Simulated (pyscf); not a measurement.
`[O]=[W](=[O])([Cl])[Cl]` + `[H][H]` → `[O]=[WH]([OH])([Cl])[Cl]`, an addition across a multiple bond or ene-type step (singlet surface; H–H broken, H–O, H–W formed). Single points on ωB97X-D3(BJ)/def2-SVP structures (PySCF, gas phase). Energies in kcal/mol from the separated reactants.

Small-basis levels: PySCF, no dispersion term, spherical d functions. 

Q: In single points B3LYP/LANL2DZ puts the saddle at 47.7 kcal/mol and the reaction energy at +2.4 kcal/mol. Should these be trusted to within a few kcal/mol? Compare with ωB97M-D3(BJ)/def2-TZVP.

A: ωB97M-D3(BJ)/def2-TZVP gives ΔE‡ = 36.7 kcal/mol and ΔE = +5.4 kcal/mol. B3LYP/LANL2DZ lies 11.0 kcal/mol over it in the barrier and 3.0 kcal/mol under it in the reaction energy, so on this step the two levels agree to within a few kcal/mol on the reaction energy but not on the barrier. ωB97M-D3(BJ)/def2-TZVP has limits of its own. This is the saddle that the search found; another between the same sides may lie lower. In the def2 sets elements past Kr carry core potentials, without spin-orbit coupling.
